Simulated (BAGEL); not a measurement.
# C5H12O (SMILES CCCOCC): B3LYP/6-31G(d) (density fitting with cc-pvqz-jkfit, spherical functions)

What is the energy change on altering one bond length of C5H12O at B3LYP/6-31G* (density fitting with cc-pvqz-jkfit, spherical functions)? 

Program for the calculation: BAGEL 1.2.2.

3 further runs of the same task are left out: 3 set aside as unsound or not needed.

## Step 1: Starting point

C5H12O has 18 atoms, charge 0, and is taken as a singlet. As SMILES, `CCCOCC`. Geometry: relaxed at PBE0-D4/def2-TZVP. This is one conformer, not always the lowest.

Some bond lengths: C1–C2 1.519 Å, C2–C3 1.519 Å, C3–O4 1.406 Å, O4–C5 1.406 Å, C5–C6 1.508 Å, C1–H7 1.094 Å, C1–H8 1.094 Å, C1–H9 1.092 Å, C2–H10 1.094 Å, C2–H11 1.095 Å, C3–H12 1.102 Å, C3–H13 1.094 Å, C5–H14 1.099 Å, C5–H15 1.102 Å, C6–H16 1.092 Å, C6–H17 1.092 Å. Some angles: C1–C2–C3 111.5°, C2–C3–O4 114.3°, C3–O4–C5 114.3°, O4–C5–C6 108.5°, C1–C2–H10 109.6°, C1–C2–H11 110.4°, C3–C2–H10 110.0°, C3–C2–H11 108.4°, C2–C1–H7 111.2°, C2–C1–H8 111.3°.

## Step 2: A single-point energy at B3LYP/6-31G(d) (density fitting with cc-pvqz-jkfit, spherical functions)

The input, job.json:

```json
{ "bagel" : [

{
  "title" : "molecule",
  "basis" : "6-31gs.json",
  "df_basis" : "cc-pvqz-jkfit",
  "angstrom" : true,
  "geometry" : [
    { "atom" : "C", "xyz" : [   -1.699380,   -0.804050,    2.147500 ] },
    { "atom" : "C", "xyz" : [   -0.505310,   -0.720040,    1.212530 ] },
    { "atom" : "C", "xyz" : [   -0.915200,   -0.253020,   -0.173420 ] },
    { "atom" : "O", "xyz" : [    0.128410,   -0.249130,   -1.114870 ] },
    { "atom" : "C", "xyz" : [    1.036530,    0.814610,   -0.967920 ] },
    { "atom" : "C", "xyz" : [    2.003410,    0.782220,   -2.124230 ] },
    { "atom" : "H", "xyz" : [   -2.451980,   -1.500170,    1.766530 ] },
    { "atom" : "H", "xyz" : [   -2.181890,    0.170500,    2.264170 ] },
    { "atom" : "H", "xyz" : [   -1.404650,   -1.146980,    3.141150 ] },
    { "atom" : "H", "xyz" : [    0.242020,   -0.039470,    1.631830 ] },
    { "atom" : "H", "xyz" : [   -0.023740,   -1.698480,    1.119090 ] },
    { "atom" : "H", "xyz" : [   -1.370400,    0.748920,   -0.110820 ] },
    { "atom" : "H", "xyz" : [   -1.676130,   -0.930070,   -0.573880 ] },
    { "atom" : "H", "xyz" : [    1.583010,    0.736090,   -0.017410 ] },
    { "atom" : "H", "xyz" : [    0.488160,    1.769910,   -0.948680 ] },
    { "atom" : "H", "xyz" : [    1.471420,    0.882260,   -3.072250 ] },
    { "atom" : "H", "xyz" : [    2.724160,    1.598770,   -2.041480 ] },
    { "atom" : "H", "xyz" : [    2.551580,   -0.161880,   -2.137820 ] }
  ]
},
{
  "title" : "ks",
  "xc_func" : "b3lyp"
},
{
  "title" : "print",
  "file" : "orbitals.molden",
  "orbitals" : true
}

]}
```

The basis set 6-31G* is read from a file made from the Basis Set Exchange's data (not shown).

Command:

```
BAGEL_NUM_THREADS=1 BAGEL job.json > job.out
```

Log:

```text
* using 1 threads per process

  ===============================================================
  ===============================================================

  *** Geometry ***

  { "atom" : "C", "xyz" : [     -3.211363,     -1.519434,      4.058187 ] },
  { "atom" : "C", "xyz" : [     -0.954898,     -1.360678,      2.291350 ] },
  { "atom" : "C", "xyz" : [     -1.729477,     -0.478139,     -0.327716 ] },
  { "atom" : "O", "xyz" : [      0.242660,     -0.470787,     -2.106799 ] },
  { "atom" : "C", "xyz" : [      1.958758,      1.539390,     -1.829104 ] },
  { "atom" : "C", "xyz" : [      3.785896,      1.478182,     -4.014213 ] },
  { "atom" : "H", "xyz" : [     -4.633571,     -2.834910,      3.338258 ] },
  { "atom" : "H", "xyz" : [     -4.123175,      0.322198,      4.278661 ] },
  { "atom" : "H", "xyz" : [     -2.654404,     -2.167478,      5.935913 ] },
  { "atom" : "H", "xyz" : [      0.457352,     -0.074587,      3.083712 ] },
  { "atom" : "H", "xyz" : [     -0.044862,     -3.209662,      2.114774 ] },
  { "atom" : "H", "xyz" : [     -2.589681,      1.415254,     -0.209419 ] },
  { "atom" : "H", "xyz" : [     -3.167427,     -1.757578,     -1.084476 ] },
  { "atom" : "H", "xyz" : [      2.991455,      1.391009,     -0.032900 ] },
  { "atom" : "H", "xyz" : [      0.922489,      3.344645,     -1.792745 ] },
  { "atom" : "H", "xyz" : [      2.780581,      1.667230,     -5.805711 ] },
  { "atom" : "H", "xyz" : [      5.147916,      3.021237,     -3.857838 ] },
  { "atom" : "H", "xyz" : [      4.821787,     -0.305909,     -4.039894 ] },

  Number of auxiliary basis functions:     1248

  Since a DF basis is specified, we compute 2- and 3-index integrals:
    o Being stored without compression. Storage requirement is 0.116 GB

  Number of basis functions:      108
  Number of electrons      :       50

    * METHOD: MOLECULE                             2.61

  *** Kohn-Sham DFT ***

    * Removing 37853 points whose weight is below 1.00e-10
    * Grid points: 230455

  === Nuclear Repulsion ===
   253.6906919049

       - DIIS with orbital gradients will be used.

  === KS iteration (b3lyp / 6-31gs.json) ===
      0       -199.01483973          0.14897378           1.33
      1       -168.15168294          0.13921729           1.33
      2       -156.14674686          0.18610524           1.32
      3       -236.63170814          0.12519875           1.30
      4       -234.93890095          0.14275460           1.33
      5       -258.72164004          0.08918729           1.33
      6       -258.38851165          0.09455979           1.34
      7       -208.54969032          0.18613305           1.38
      8       -264.54279986          0.08309859           1.37
      9       -272.84412552          0.01224124           1.35
     10       -272.84100254          0.01298254           1.39
     11       -272.96682745          0.00197630           1.37
     12       -272.96911874          0.00082054           1.36
     13       -272.96963372          0.00018799           1.40
     14       -272.96965992          0.00003263           1.36
     15       -272.96966069          0.00001280           1.33
     16       -272.96966082          0.00000255           1.39
     17       -272.96966083          0.00000055           1.36
     18       -272.96966083          0.00000019           1.34
     19       -272.96966083          0.00000006           1.39
     20       -272.96966083          0.00000001           1.38
     21       -272.96966083          0.00000001           1.42
    * SCF iteration converged.

    * Permanent dipole moment:
           (    0.003585,    -0.277409,    -0.358264) a.u.

    * METHOD: KS                                  32.42

    * METHOD: PRINT                                0.03

  ===============================================================
```

Wall time 35 s (1 thread of Arm Neoverse V1, shared host); peak memory 1.1 GiB.

## Step 3: The distorted shape

The input, job.json:

```json
{ "bagel" : [

{
  "title" : "molecule",
  "basis" : "6-31gs.json",
  "df_basis" : "cc-pvqz-jkfit",
  "angstrom" : true,
  "geometry" : [
    { "atom" : "C", "xyz" : [   -1.855892,   -0.804633,    2.288691 ] },
    { "atom" : "C", "xyz" : [   -0.661822,   -0.720623,    1.353721 ] },
    { "atom" : "C", "xyz" : [   -1.071712,   -0.253603,   -0.032229 ] },
    { "atom" : "O", "xyz" : [    0.128410,   -0.249130,   -1.114870 ] },
    { "atom" : "C", "xyz" : [    1.036530,    0.814610,   -0.967920 ] },
    { "atom" : "C", "xyz" : [    2.003410,    0.782220,   -2.124230 ] },
    { "atom" : "H", "xyz" : [   -2.608492,   -1.500753,    1.907721 ] },
    { "atom" : "H", "xyz" : [   -2.338402,    0.169917,    2.405361 ] },
    { "atom" : "H", "xyz" : [   -1.561162,   -1.147563,    3.282341 ] },
    { "atom" : "H", "xyz" : [    0.085508,   -0.040053,    1.773021 ] },
    { "atom" : "H", "xyz" : [   -0.180252,   -1.699063,    1.260281 ] },
    { "atom" : "H", "xyz" : [   -1.526912,    0.748337,    0.030371 ] },
    { "atom" : "H", "xyz" : [   -1.832642,   -0.930653,   -0.432689 ] },
    { "atom" : "H", "xyz" : [    1.583010,    0.736090,   -0.017410 ] },
    { "atom" : "H", "xyz" : [    0.488160,    1.769910,   -0.948680 ] },
    { "atom" : "H", "xyz" : [    1.471420,    0.882260,   -3.072250 ] },
    { "atom" : "H", "xyz" : [    2.724160,    1.598770,   -2.041480 ] },
    { "atom" : "H", "xyz" : [    2.551580,   -0.161880,   -2.137820 ] }
  ]
},
{ "title" : "ks", "xc_func" : "b3lyp" },
{ "title" : "print", "file" : "orbitals.molden", "orbitals" : true }

]}
```

The basis set 6-31G* is read from a file made from the Basis Set Exchange's data (not shown).

Command:

```
BAGEL_NUM_THREADS=1 BAGEL job.json > job.out
```

Log:

```text
* using 1 threads per process

  ===============================================================
  ===============================================================

  *** Geometry ***

  { "atom" : "C", "xyz" : [     -3.507128,     -1.520536,      4.324999 ] },
  { "atom" : "C", "xyz" : [     -1.250662,     -1.361780,      2.558162 ] },
  { "atom" : "C", "xyz" : [     -2.025242,     -0.479240,     -0.060904 ] },
  { "atom" : "O", "xyz" : [      0.242660,     -0.470787,     -2.106799 ] },
  { "atom" : "C", "xyz" : [      1.958758,      1.539390,     -1.829104 ] },
  { "atom" : "C", "xyz" : [      3.785896,      1.478182,     -4.014213 ] },
  { "atom" : "H", "xyz" : [     -4.929335,     -2.836012,      3.605070 ] },
  { "atom" : "H", "xyz" : [     -4.418939,      0.321097,      4.545474 ] },
  { "atom" : "H", "xyz" : [     -2.950169,     -2.168580,      6.202726 ] },
  { "atom" : "H", "xyz" : [      0.161587,     -0.075689,      3.350524 ] },
  { "atom" : "H", "xyz" : [     -0.340627,     -3.210764,      2.381586 ] },
  { "atom" : "H", "xyz" : [     -2.885445,      1.414152,      0.057393 ] },
  { "atom" : "H", "xyz" : [     -3.463191,     -1.758679,     -0.817664 ] },
  { "atom" : "H", "xyz" : [      2.991455,      1.391009,     -0.032900 ] },
  { "atom" : "H", "xyz" : [      0.922489,      3.344645,     -1.792745 ] },
  { "atom" : "H", "xyz" : [      2.780581,      1.667230,     -5.805711 ] },
  { "atom" : "H", "xyz" : [      5.147916,      3.021237,     -3.857838 ] },
  { "atom" : "H", "xyz" : [      4.821787,     -0.305909,     -4.039894 ] },

  Number of auxiliary basis functions:     1248

  Since a DF basis is specified, we compute 2- and 3-index integrals:
    o Being stored without compression. Storage requirement is 0.116 GB

  Number of basis functions:      108
  Number of electrons      :       50

    * METHOD: MOLECULE                             2.57

  *** Kohn-Sham DFT ***

    * Removing 37283 points whose weight is below 1.00e-10
    * Grid points: 231025

  === Nuclear Repulsion ===
   246.8675681958

       - DIIS with orbital gradients will be used.

  === KS iteration (b3lyp / 6-31gs.json) ===
      0       -212.40442349          0.13543820           1.33
      1       -178.04431582          0.14600129           1.32
      2       -174.50556414          0.23324372           1.30
      3       -227.57210435          0.13836763           1.33
      4       -253.86794614          0.10017427           1.31
      5       -238.11834974          0.14533350           1.32
      6       -272.09709998          0.03109875           1.33
      7       -268.93766730          0.05361484           1.30
      8       -272.73801733          0.01617420           1.35
      9       -272.91224356          0.00694322           1.35
     10       -272.95078723          0.00174673           1.32
     11       -272.95290345          0.00074669           1.37
     12       -272.95329289          0.00029024           1.34
     13       -272.95335975          0.00008532           1.32
     14       -272.95336334          0.00005448           1.35
     15       -272.95336598          0.00000592           1.34
     16       -272.95336600          0.00000263           1.34
     17       -272.95336601          0.00000131           1.36
     18       -272.95336601          0.00000069           1.31
     19       -272.95336601          0.00000017           1.33
     20       -272.95336601          0.00000005           1.34
     21       -272.95336601          0.00000002           1.31
     22       -272.95336601          0.00000001           1.32
    * SCF iteration converged.

    * Permanent dipole moment:
           (    0.205352,    -0.245869,    -0.566708) a.u.

    * METHOD: KS                                  33.08

    * METHOD: PRINT                                0.03

  ===============================================================
```

Wall time 36 s (1 thread of Arm Neoverse V1, shared host); peak memory 1.1 GiB.

## Step 4: Results

At B3LYP/6-31G* (density fitting with cc-pvqz-jkfit, spherical functions):

| quantity | value |
| --- | --- |
| first shape: total energy | -272.96966 Eh |
| first shape: dipole moment | 1.15 D |
| first shape: HOMO energy | -6.66 eV |
| first shape: LUMO energy | 2.56 eV |
| first shape: HOMO–LUMO gap | 9.22 eV |
| distorted shape: total energy | -272.95337 Eh |
| distorted shape: dipole moment | 1.65 D |
| distorted shape: HOMO energy | -6.51 eV |
| distorted shape: LUMO energy | 1.82 eV |
| distorted shape: HOMO–LUMO gap | 8.33 eV |
| energy change with the C3–O4 bond stretched from 1.406 to 1.616 Å | 0.443 eV |

In words: With the C3–O4 bond stretched from 1.406 to 1.616 Å the energy rises by 0.44 eV (42.8 kJ/mol). The first shape isn't relaxed at this level, so the change isn't measured from a minimum.
